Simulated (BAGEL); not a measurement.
# A workflow on C3H4F2 (SMILES CC(F)=CF)

We compute the energy (HF/cc-pVDZ), then the energy (NEVPT2(2,2)/cc-pVDZ), then the energy (CASPT2(2,2)/cc-pVDZ) of C3H4F2. 

The calculation is run with BAGEL 1.2.2.

1 further run of the same task is left out (set aside as unsound or not needed).

### Step 1. The system as given

C3H4F2 has 9 atoms, charge 0, and is taken as a singlet. SMILES: `CC(F)=CF`. The C4–F5 distance was set to 2.533 Å, away from the relaxed value. At this shape a bond of the SMILES string is far longer than usual.

Bond lengths: C1–C2 1.478 Å, C2–F3 1.339 Å, C2–C4 1.324 Å, C1–H6 1.093 Å, C1–H7 1.093 Å, C1–H8 1.090 Å, C4–H9 1.081 Å. Angles: C1–C2–F3 114.4°, C1–C2–C4 126.0°, F3–C2–C4 119.7°, C2–C1–H6 110.5°, C2–C1–H7 110.5°, C2–C1–H8 110.6°, C2–C4–H9 123.1°, H6–C1–H7 107.8°, H6–C1–H8 108.7°, H7–C1–H8 108.7°.

### Step 2. The energy at HF/cc-pVDZ (density fitting with svp-jkfit) (run 1)

calc.json

```json
{ "bagel" : [

{
  "title" : "molecule",
  "basis" : "cc-pvdz.json",
  "df_basis" : "svp-jkfit",
  "geometry" : [
    { "atom" : "C", "xyz" : [     2.30757292,    -2.34603262,     2.90708286 ] },
    { "atom" : "C", "xyz" : [     1.08454217,    -0.75771782,     0.96293262 ] },
    { "atom" : "F", "xyz" : [     2.70006903,     0.48969040,    -0.53391944 ] },
    { "atom" : "C", "xyz" : [    -1.37909378,    -0.49617972,     0.61692377 ] },
    { "atom" : "F", "xyz" : [    -3.19477099,     2.30830046,    -2.81229042 ] },
    { "atom" : "H", "xyz" : [     3.51643072,    -3.76918537,     2.02250206 ] },
    { "atom" : "H", "xyz" : [     3.49167531,    -1.19065407,     4.14485347 ] },
    { "atom" : "H", "xyz" : [     0.89160113,    -3.30469069,     4.05528045 ] },
    { "atom" : "H", "xyz" : [    -2.77579036,    -1.45200319,     1.76171986 ] }
  ]
},

{ "title" : "hf" },

{ "title" : "print", "file" : "orbitals.molden", "orbitals" : true }

]}
```

The basis set cc-pVDZ is read from a file made from the Basis Set Exchange's data (not shown).

On the command line:

```bash
$ BAGEL_NUM_THREADS=1 BAGEL calc.json > calc.out
```

The program printed:

```text
* using 1 threads per process

  ===============================================================
  ===============================================================

  *** Geometry ***

  { "atom" : "C", "xyz" : [      2.307573,     -2.346033,      2.907083 ] },
  { "atom" : "C", "xyz" : [      1.084542,     -0.757718,      0.962933 ] },
  { "atom" : "F", "xyz" : [      2.700069,      0.489690,     -0.533919 ] },
[... 5 lines of this table left out ...]
  { "atom" : "H", "xyz" : [     -2.775790,     -1.452003,      1.761720 ] },

  Number of auxiliary basis functions:      451

  Since a DF basis is specified, we compute 2- and 3-index integrals:
    o Being stored without compression. Storage requirement is 0.029 GB

  Number of basis functions:       90
  Number of electrons      :       40

    * METHOD: MOLECULE                             0.22

  *** RHF ***

  === Nuclear Repulsion ===
   152.5454353750

      * DIIS with orbital gradients will be used.

  === RHF iteration (cc-pvdz.json) ===
      0       -314.18668135          0.01627004           0.07
      1       -313.91211003          0.02633605           0.07
      2       -314.54036808          0.00364606           0.07
[... 15 lines of this table left out ...]
     18       -314.55482269          0.00000000           0.06
    * SCF iteration converged.

    * Permanent dipole moment:
           (   -1.312242,     2.069195,    -2.529395) a.u.

    * METHOD: HF                                   1.45

    * METHOD: PRINT                                0.02

  ===============================================================
```

Wall time 1.8 s (1 thread of Arm Neoverse V1, shared host); peak memory 0.15 GiB.

### Step 3. A single-point energy at NEVPT2(2,2)/cc-pVDZ (density fitting with svp-jkfit) (run 2)

job.json

```json
{ "bagel" : [

{
  "title" : "molecule",
  "basis" : "cc-pvdz.json",
  "df_basis" : "svp-jkfit",
  "geometry" : [
    { "atom" : "C", "xyz" : [  2.30757292, -2.34603262,  2.90708286 ] },
    { "atom" : "C", "xyz" : [  1.08454217, -0.75771782,  0.96293262 ] },
    { "atom" : "F", "xyz" : [  2.70006903,  0.48969040, -0.53391944 ] },
    { "atom" : "C", "xyz" : [ -1.37909378, -0.49617972,  0.61692377 ] },
    { "atom" : "F", "xyz" : [ -3.19477099,  2.30830046, -2.81229042 ] },
    { "atom" : "H", "xyz" : [  3.51643072, -3.76918537,  2.02250206 ] },
    { "atom" : "H", "xyz" : [  3.49167531, -1.19065407,  4.14485347 ] },
    { "atom" : "H", "xyz" : [  0.89160113, -3.30469069,  4.05528045 ] },
    { "atom" : "H", "xyz" : [ -2.77579036, -1.45200319,  1.76171986 ] }
  ]
},
{
  "title" : "hf"
},
{
  "title" : "casscf",
  "nstate" : 1,
  "nact" : 2,
  "nclosed" : 19,
  "active" : [20, 21],
  "maxiter" : 200,
  "natocc" : "true"
},
{
  "title" : "nevpt2",
  "nstate" : 1,
  "nact" : 2,
  "nclosed" : 19,
  "active" : [20, 21],
  "maxiter" : 200,
  "natocc" : "true",
  "ncore" : 5
},
{
  "title" : "print",
  "file" : "orbitals.molden",
  "orbitals" : "true"
}

]}
```

The basis set cc-pVDZ is read from a file made from the Basis Set Exchange's data (not shown).

On the command line:

```bash
$ BAGEL_NUM_THREADS=1 BAGEL job.json > job.out
```

The program printed:

```text
* using 1 threads per process

  ===============================================================
  ===============================================================

  *** Geometry ***

  { "atom" : "C", "xyz" : [      2.307573,     -2.346033,      2.907083 ] },
  { "atom" : "C", "xyz" : [      1.084542,     -0.757718,      0.962933 ] },
  { "atom" : "F", "xyz" : [      2.700069,      0.489690,     -0.533919 ] },
[... 5 lines of this table left out ...]
  { "atom" : "H", "xyz" : [     -2.775790,     -1.452003,      1.761720 ] },

[... 23 lines left out ...]
    * SCF iteration converged.
[... 1 line left out ...]
    * Permanent dipole moment:
[... 27 lines left out ...]
    * Second-order optimization converged. *
[... 9 lines left out ...]
     * ci vector, state   0, <S^2> = 0.0000
[... 3 lines left out ...]
    * METHOD: CASSCF                               6.10

    * freezing 5 orbitals

  === DF-NEVPT2 calculation ===

    * 3-index integral transformation done
    * assembly done

      NEVPT2 correlation energy:   -0.7148537712      0.28

          (+0)     -0.6118409150
          (+0)'    -0.0208555701
          (+1)     -0.0195708094
          (+1)'    -0.0000000000
          (+2)     -0.0003763319
          (-1)     -0.0616014145
          (-1)'     0.0000000000
          (-2)     -0.0006087303

      NEVPT2 total energy:       -315.3856061030

    * METHOD: NEVPT2                               0.42

    * METHOD: PRINT                                0.02

  ===============================================================
```

Wall time 8.4 s (1 thread of Arm Neoverse V1, shared host); peak memory 0.15 GiB.

### Step 4. A single-point energy at CASPT2(2,2)/cc-pVDZ (density fitting with svp-jkfit) (run 3)

job.json

```json
{ "bagel": [

{
  "title": "molecule",
  "basis": "cc-pvdz.json",
  "df_basis": "svp-jkfit",
  "geometry": [
    { "atom": "C", "xyz": [     2.30757292,    -2.34603262,     2.90708286 ] },
    { "atom": "C", "xyz": [     1.08454217,    -0.75771782,     0.96293262 ] },
    { "atom": "F", "xyz": [     2.70006903,     0.48969040,    -0.53391944 ] },
    { "atom": "C", "xyz": [    -1.37909378,    -0.49617972,     0.61692377 ] },
    { "atom": "F", "xyz": [    -3.19477099,     2.30830046,    -2.81229042 ] },
    { "atom": "H", "xyz": [     3.51643072,    -3.76918537,     2.02250206 ] },
    { "atom": "H", "xyz": [     3.49167531,    -1.19065407,     4.14485347 ] },
    { "atom": "H", "xyz": [     0.89160113,    -3.30469069,     4.05528045 ] },
    { "atom": "H", "xyz": [    -2.77579036,    -1.45200319,     1.76171986 ] }
  ]
},

{
  "title": "hf"
},

{
  "title": "casscf",
  "nstate": 1,
  "nact": 2,
  "nclosed": 19,
  "active": [20, 21],
  "maxiter": 200,
  "natocc": true
},

{
  "title": "print",
  "file": "orbitals.molden",
  "orbitals": true
},

{
  "title": "smith",
  "method": "caspt2",
  "ms": true,
  "xms": true,
  "sssr": true,
  "shift": 0.2,
  "shift_imag": true,
  "ncore": 5
}

]}
```

The basis set cc-pVDZ is read from a file made from the Basis Set Exchange's data (not shown).

On the command line:

```bash
$ BAGEL_NUM_THREADS=1 BAGEL job.json > job.out
```

The program printed:

```text
* using 1 threads per process

  ===============================================================
  ===============================================================

  *** Geometry ***

  { "atom" : "C", "xyz" : [      2.307573,     -2.346033,      2.907083 ] },
  { "atom" : "C", "xyz" : [      1.084542,     -0.757718,      0.962933 ] },
  { "atom" : "F", "xyz" : [      2.700069,      0.489690,     -0.533919 ] },
[... 5 lines of this table left out ...]
  { "atom" : "H", "xyz" : [     -2.775790,     -1.452003,      1.761720 ] },

[... 25 lines left out ...]
    * Permanent dipole moment:
[... 37 lines left out ...]
     * ci vector, state   0, <S^2> = 0.0000
[... 21 lines left out ...]
       #      aibj      arbs      arbi      airj      risj      airs      arst      rist         Etot      error   time
[... 8 lines left out ...]
      ------------------------------------------------------------------------------------------------------------------

    * CASPT2 energy : state  0     -315.3955437455
        w/o shift correction       -315.3923653336
        reference weight              0.8285828820

    * METHOD: SMITH                                1.04

  ===============================================================
```

It took 8.7 s on 1 thread of Arm Neoverse V1, shared host; peak memory 0.27 GiB.

### Step 5. What came out

| quantity | value |
| --- | --- |
| run 1, HF/cc-pVDZ: total energy | -314.55482 Eh |
| run 1, HF/cc-pVDZ: dipole moment | 8.95 D |
| run 1, HF/cc-pVDZ: HOMO energy | -10.96 eV |
| run 1, HF/cc-pVDZ: LUMO energy | -1.07 eV |
| run 1, HF/cc-pVDZ: HOMO–LUMO gap | 9.89 eV |
| run 2, NEVPT2(2,2)/cc-pVDZ: total energy | -315.38561 Eh |
| run 3, CASPT2(2,2)/cc-pVDZ: total energy | -315.39554 Eh |

One bond (run 1, HF/cc-pVDZ) is far stretched, which a spin-restricted single reference describes badly; a broken-symmetry solution may lie lower.
